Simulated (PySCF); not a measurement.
# One shape, several levels: SiH3Cl (chlorosilane)

Wanted: a comparison of 6 runs (B2PLYP/STO-3G, M06-2X/STO-3G, UPBE0/STO-3G, wB97X-V/STO-3G, UMP2/STO-3G, NEVPT2(2,2)/STO-3G) of SiH3Cl (chlorosilane). The job is set up through a Python script.

Program for the calculation: PySCF 2.14.0.

4 further runs of the same task are left out: 4 set aside as unsound or not needed.

### 1 The system as given

SiH3Cl: 5 atoms, total charge 0, spin state singlet. As SMILES, `[SiH3]Cl`. The Si1–H3 distance was set to 1.777 Å, away from the relaxed value.

Bond lengths: Si1–Cl2 2.054 Å, Si1–H4 1.481 Å, Si1–H5 1.481 Å. Angles: Cl2–Si1–H4 108.5°, Cl2–Si1–H5 108.5°, H4–Si1–H5 110.4°. A long bond or contact: Si1–H3 1.777 Å.

### 2 A single-point energy at B2PLYP/STO-3G (run 1)

job.py reads:

```python
from pyscf import gto, dft, mp

mol = gto.M(
    atom='''
Si     0.105437     0.226746    -0.477950
Cl     3.790970    -0.778777     0.203864
H     -1.796941    -0.922753     2.039203
H     -0.693350    -0.915215    -2.904358
H     -0.043473     3.017494    -0.617411
''',
    unit='bohr',
    spin=0,
    verbose=4,
    basis='sto-3g',
    max_memory=1860,
)

mf = dft.RKS(mol, xc='0.53*HF + 0.47*B88, 0.73*LYP')
mf.grids.level = 5
mf.conv_tol = 1e-10
mf.kernel()
if not mf.converged:
    mf = mf.newton().run(mf.mo_coeff, mf.mo_occ)

pt = mp.MP2(mf, frozen=10).run()
etot = mf.e_tot + 0.27 * pt.e_corr
print('PT2 part  %.8f' % (0.27 * pt.e_corr))
print('E = %.10f Eh' % etot)
```

Command:

```
$ OMP_NUM_THREADS=1 python job.py
```

The log of the run:

```text
PySCF version 2.14.0

[... 69 lines left out ...]
converged SCF energy = -742.79061927915
[... 1 line left out ...]
******** <class 'pyscf.mp.mp2.RMP2'> ********
nocc = 7, nmo = 11
frozen orbitals 10
E(RMP2) = -742.858486974699  E_corr = -0.0678676955495441
E(SCS-RMP2) = -742.869531945159  E_corr = -0.078912666009611
E_corr(same-spin) = -0.00291757921135611
E_corr(oppo-spin) = -0.064950116338188
PT2 part  -0.01832428
E = -742.8089435569 Eh
```

It took 2.6 s on 1 thread of Intel Xeon Platinum 8488C (Sapphire Rapids), shared host; peak memory 0.2 GiB.

### 3 The energy at M06-2X/STO-3G (run 2)

start.xyz reads:

```xyz
5

Si     0.055795     0.119989    -0.252920
Cl     2.006095    -0.412111     0.107880
H     -0.950900    -0.488300     1.079100
H     -0.366905    -0.484311    -1.536920
H     -0.023005     1.596789    -0.326720
```

run.py reads:

```python
from pyscf import gto, dft

system = gto.M(
    atom='start.xyz',
    basis='sto-3g',
    verbose=4,
    charge=0,
    max_memory=1860,
)

myscf = dft.RKS(system)
myscf.xc = 'm06-2x'
myscf.grids.level = 5
myscf.conv_tol = 1e-10
myscf.kernel()
if not myscf.converged:
    myscf = myscf.newton().run(myscf.mo_coeff, myscf.mo_occ)

e_tot = myscf.e_tot
print('Final energy', e_tot)
```

Command:

```
$ OMP_NUM_THREADS=1 python run.py
```

The log of the run:

```text
PySCF version 2.14.0

[... 68 lines left out ...]
converged SCF energy = -743.149089524773
Final energy -743.1490895247734
```

Run time: 3.3 s. Hardware: 1 thread of Intel Xeon Platinum 8488C (Sapphire Rapids), shared host; peak memory 0.21 GiB.

Runs 3 to 5 aren't shown in full; the table further down has their settings and results.

### 4 The energy at NEVPT2(2,2)/STO-3G (run 6)

job.py reads:

```python
import numpy
from pyscf import gto, scf, mp, mcscf, mrpt

molecule = gto.Mole()
molecule.atom = '''
Si     0.105437     0.226746    -0.477950
Cl     3.790970    -0.778777     0.203864
H     -1.796941    -0.922753     2.039203
H     -0.693350    -0.915215    -2.904358
H     -0.043473     3.017494    -0.617411
'''
molecule.unit = 'bohr'
molecule.verbose = 3
molecule.max_memory = 1860
molecule.spin = 0
molecule.basis = 'sto-3g'
molecule.build()

hf = molecule.RHF()
hf.conv_tol = 1e-10
hf.kernel()
if not hf.converged:
    hf = hf.newton().run(hf.mo_coeff, hf.mo_occ)

pt = mp.MP2(scf.addons.convert_to_uhf(hf)).run()
noons, natorbs = mcscf.addons.make_natural_orbitals(pt)
print('natural occupations', numpy.round(noons[:40], 4))
cas = mcscf.CASSCF(hf, 2, 2)
cas.fix_spin_(ss=0.0)
cas.natorb = True
cas.kernel(natorbs)
e_pt2 = mrpt.NEVPT(cas).kernel()
etot = cas.e_tot + e_pt2
print('E = %.10f Eh' % etot)
```

Command:

```
$ OMP_NUM_THREADS=1 python job.py
```

The log of the run:

```text
converged SCF energy = -741.927423508814
E(UMP2) = -741.982921048596  E_corr = -0.0554975397816641
E(SCS-UMP2) = -741.991227179216  E_corr = -0.0638036704023408
natural occupations [2.     2.     2.     2.     2.     2.     1.9999 1.9998 1.9998 1.9998
 1.9996 1.9991 1.9989 1.9918 1.9891 1.9863 1.9763 0.0249 0.0134 0.0114
 0.0098]
CASSCF energy = -741.954975153461
CASCI E = -741.954975153461  E(CI) = -1.40137596363604  S^2 = 0.0000000
Sr    (-1)',   E = -0.00000000000000
Si    (+1)',   E = -0.00000000000000
Sijrs (0)  ,   E = -0.03008277059840
Sijr  (+1) ,   E = -0.00414049699344
Srsi  (-1) ,   E = -0.00189218558837
Srs   (-2) ,   E = -0.00020194348528
Sij   (+2) ,   E = -0.00037829171914
Sir   (0)' ,   E = -0.00149622643885
Nevpt2 Energy = -0.038191914823485
E = -741.9931670683 Eh
```

Run time: 0.74 s. Hardware: 1 thread of Intel Xeon Platinum 8488C (Sapphire Rapids), shared host; peak memory 0.12 GiB.

### 5 The series

| run | level | frozen core orbitals | follow instability | energy (Eh) | dipole moment (D) of the reference | HOMO energy (eV) | LUMO energy (eV) | wall time |
| --- | --- | --- | --- | --- | --- | --- | --- | --- |
| 1 | B2PLYP/STO-3G | 10 | – | -742.808944 | 2.59 | -7.71 | 5.71 | 2.6 s |
| 2 | M06-2X/STO-3G | – | – | -743.149090 | 2.56 | -7.75 | 5.02 | 3.3 s |
| 3 | UPBE0/STO-3G | – | yes | -742.872008 | 2.52 | -6.48 | 4.02 | 9.6 s |
| 4 | wB97X-V/STO-3G | – | – | -743.037296 | 2.61 | -8.91 | 6.48 | 17 s |
| 5 | UMP2/STO-3G | 10 | yes | -741.979285 | 2.78 | -9.76 | 8.73 | 0.72 s |
| 6 | NEVPT2(2,2)/STO-3G | – | – | -741.993167 | 2.78 | -9.76 | 8.73 | 0.74 s |

### 6 Summary of results

| quantity | value |
| --- | --- |
| run 6: total energy | -741.99317 Eh |
| run 6: dipole moment (Hartree–Fock density) | 2.78 D |
| run 6: HOMO energy (Hartree–Fock orbitals) | -9.76 eV |
| run 6: LUMO energy (Hartree–Fock orbitals) | 8.73 eV |
| run 6: HOMO–LUMO gap (Hartree–Fock orbitals) | 18.50 eV |

Over runs 1, 2, 3, 4 the dipole moment (its size) runs from 2.52 D (UPBE0/STO-3G) to 2.61 D (wB97X-V/STO-3G). Over runs 1, 2, 3, 4 the HOMO–LUMO gap runs from 10.50 eV (UPBE0/STO-3G) to 15.39 eV (wB97X-V/STO-3G). Totals of different functionals can't be ranked against each other. In runs 1, 2, 3, 4, 5, 6 the basis is minimal, so the values are rough. All runs together took 33 s, the longest 17 s.
